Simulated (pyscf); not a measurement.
HO–BH–OH + H atom (H•) → •O–BH–OH + hydrogen (H₂), a hydrogen abstraction (doublet surface; H–O broken, H–H formed). Single points on ωB97X-D3(BJ)/def2-SVP structures (PySCF, gas phase). Energies in kcal/mol from the separated reactants.

Small-basis levels: PySCF, no dispersion term, spherical d functions. AM1 to PM7: differences of heats of formation from MOPAC, which are fitted to 298 K values and so differ in kind from electronic energies by zero-point and thermal terms. Open shells are spin-unrestricted. 

| level | barrier | reaction energy |
|---|---|---|
| HF/STO-3G | 1.8 | -27.1 |
| HF/6-31G* | 28.5 | +0.9 |
| MP2/6-31G* | 34.1 | +18.9 |
| BP86/6-31G* | 6.0 | +1.1 |
| PBE/6-31G* | 8.8 | +5.1 |
| B3LYP/6-31G* | 10.4 | +1.7 |
| B3LYP/def2-SVP | 12.4 | +7.3 |
| AM1 | 16.7 | +2.3 |
| PM3 | 3.6 | -15.7 |
| ωB97M-D3(BJ)/def2-TZVP | 18.5 | +10.4 |

Against the last row the barrier runs from -16.6 (HF/STO-3G) to +15.6 kcal/mol (MP2/6-31G*). ωB97M-D3(BJ)/def2-TZVP has limits of its own. •O–BH–OH lies 5.1 kcal/mol over its isomer [HO–B–OH]• (electronic energy, ωB97M-D3(BJ)/def2-TZVP). This is the saddle that the search found; another between the same sides may lie lower. The angle at the transferred H is 167°.
